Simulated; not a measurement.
Reaction: CH4N (SMILES C[NH], doublet) → CH4N- (SMILES [NH-]C) (an electron is taken up)
Each species at its own B3LYP-D3(BJ)/def2-TZVP minimum.

Total energies in hartree. UHF or UKS for unpaired electrons; spin-orbit terms are left out. Correlated methods leave the cores frozen. No relativity.

```csv
species,HF/aug-cc-pVTZ,CCSD(T)/aug-cc-pVTZ,HF/aug-cc-pVQZ,CCSD(T)/aug-cc-pVQZ,CCSD(T)/aug-cc-pVDZ,CCSDT(Q)/aug-cc-pVDZ
"1: CH4N (SMILES C[NH], doublet)",-94.63268,-95.03712,-94.63837,-95.06051,-94.95117,-94.95248
2: CH4N- (SMILES C[NH-]),-94.58261,-95.04922,-94.58835,-95.07407,-94.95982,-94.96131
```

Work out the adiabatic electron affinity (0 K, harmonic B3LYP-D3(BJ) zero-point energies), positive where energy is released in eV: take Hartree-Fock from aug-cc-pVQZ, extrapolate the CCSD(T) correlation energy as X^-3 (X = 3, 4), and add CCSDT(Q) - CCSD(T) in aug-cc-pVDZ. The further terms named in the bracket sum to +0.00270 hartree. 1 hartree = 27.211 eV.


Species 1: correlation (64·(-0.42214) - 27·(-0.40444))/37 = -0.43506; step -0.00131; E1 = -94.63837 + (-0.43506) + (-0.00131) = -95.07474
Species 2: correlation (64·(-0.48572) - 27·(-0.46661))/37 = -0.49967; step -0.00149; E2 = -94.58835 + (-0.49967) + (-0.00149) = -95.08951
+1·E1 -1·E2 +0.00270 = 0.01747 hartree = 0.48 eV.
